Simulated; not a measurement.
Energy profile

The step: CH₃NOS ([NH2][C]([O])[SH]) + HF → CH₃NOS ([NH][C]([OH])[SH]) + HF; bonds formed: H1–F7, O5–H6; bonds broken: H1–N2, H6–F7 (atoms numbered as in the saddle structure below).

```
9
angstrom
H -1.1829 0.4202 0.9749
N -0.1416 0.9142 0.5494
C 0.3951 0.0391 -0.2357
S 1.9050 0.3289 -1.0664
O -0.1833 -1.0999 -0.4326
H -1.0601 -1.0630 0.1526
F -1.9669 -0.4681 1.0366
H 0.3201 1.7969 0.6933
H 1.9145 -0.8684 -1.6723
```

Electronic energies by CCSD(T) at an estimated basis limit (MP2 extrapolated from triple and quadruple zeta, plus CCSD(T) − MP2 in triple zeta), on PBE0-D4/def2-TZVP structures; CH$_{4}$FNOS, closed shell; no counterpoise correction. Computed with an electronic-structure code (basis: def2-TZVPP and def2-QZVPP); correlated methods freeze the cores. Extrapolation: Hartree–Fock as exp(−7.88 √X), correlation as X^−2.97.

(1) Give the profile in eV, counted from the separated reactants. (To be estimated.)

T1 diagnostic: at most 0.016.

Answers

(1) By the calculation:
```csv
point,eV
"separated: CH$_{3}$NOS (linked as [NH2][C]([O])[SH]; H1, N2, C3, S4, O5, H8, H9; singlet) + HF (H6, F7; singlet)",0.000
start structure,-0.523
saddle,0.204
end structure,0.009
"separated: HF (H1, F7; singlet) + CH$_{3}$NOS (linked as [NH][C]([OH])[SH]; N2, C3, S4, O5, H6, H8, H9; singlet)",0.610
```

For scale, one of the runs: CCSD(T)/def2-TZVPP, 222 basis functions, launched by `dft run in.yaml --threads 4 --pin off --events-out ev --progress --plain --max-ram 9574MiB`. The run took 2.1 min on 4 CPU threads of an Arm Neoverse V1 (shared host), with 3.7 GiB of host memory at its peak.
